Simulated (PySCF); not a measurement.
Species: C4H8O.
Geometry (PBE0-D3(BJ)/def2-SVP, Å), atoms numbered from 1 in this order:
```
atom  x, y, z in Å
C1     0.511    1.309   -0.231
C2     0.211   -0.074    0.318
C3    -1.284   -0.377    0.421
C4     0.892   -1.157   -0.485
O5     1.594   -0.970   -1.442
H6     0.120    1.414   -1.254
H7     0.051    2.088    0.395
H8     1.594    1.492   -0.278
H9     0.640   -0.173    1.336
H10   -1.769   -0.291   -0.565
H11   -1.470   -1.394    0.801
H12   -1.778    0.331    1.102
H13    0.688   -2.200   -0.119
```

Theory: TDDFT CAM-B3LYP/def2-SVPD, vertical, gas phase, core orbitals frozen in the response (PySCF 2.14.0, density-fitted response routines).

Problem. What does the calculation give for the low-lying excited states?

Solution. 

```csv
state,E (eV),λ (nm),f,|μ| (D),"main configurations (H = HOMO, L = LUMO)"
S1,4.32,286.8,0.0002,0.11,H→L (92%)
S2,7.26,170.8,0.018,0.80,"H→L+1 (80%), H→L+3 (8%)"
S3,8.14,152.3,0.033,1.04,"H-1→L (62%), H-2→L (27%)"
S4,8.17,151.7,0.057,1.36,"H→L+2 (73%), H→L+5 (10%)"
S5,8.27,149.9,0.016,0.72,"H→L+4 (75%), H→L+3 (9%)"
S6,8.31,149.2,0.064,1.42,"H-2→L (36%), H→L+3 (32%), H-1→L (19%)"
S7,8.37,148.1,0.0099,0.56,"H→L+3 (32%), H-2→L (19%), H-1→L (11%)"
S8,8.66,143.1,0.019,0.76,H-3→L (73%)
S9,9.19,134.9,0.038,1.05,"H→L+5 (66%), H→L+6 (16%)"
S10,9.35,132.6,0.015,0.64,"H-4→L (42%), H-6→L (16%), H-7→L (10%)"
```

Triplets, Tamm–Dancoff:

```tsv
state	E (eV)	λ (nm)	main configurations (H = HOMO, L = LUMO)
T1	3.73	332.7	H→L (91%)
T2	6.09	203.4	H-4→L (41%), H-1→L (29%), H-6→L (11%)
T3	7.08	175.2	H→L+1 (77%), H→L+3 (10%)
T4	7.74	160.2	H-2→L (29%), H-1→L (18%), H-3→L (16%)
```

The lowest singlet comes at 287 nm (417 kJ/mol) in the ultraviolet; it is dark (f under 0.0005); its leading configuration is HOMO→LUMO (92%). The strongest level in the table is S6 at 8.31 eV (149 nm, f = 0.064). S1 has the pattern of n→π* at C=O. Orbital energies (eV): HOMO-3 -12.09, HOMO-2 -11.46, HOMO-1 -11.18, HOMO -8.91, LUMO 0.40, LUMO+1 1.33, LUMO+2 2.04. The listed states span 5.03 eV, and the widest gap between neighbours is 2.93 eV (S1 to S2). Weighted by f, the mean energy of these states is 8.39 eV. All these states lie below the vertical ionisation energy of 9.93 eV (ΔSCF). Singlets were solved by full linear response, triplets in the Tamm–Dancoff approximation.

Time: 36 s of wall time. Hardware: an Arm Neoverse V2 with one thread, on a shared host.

One conformer stands for the species.
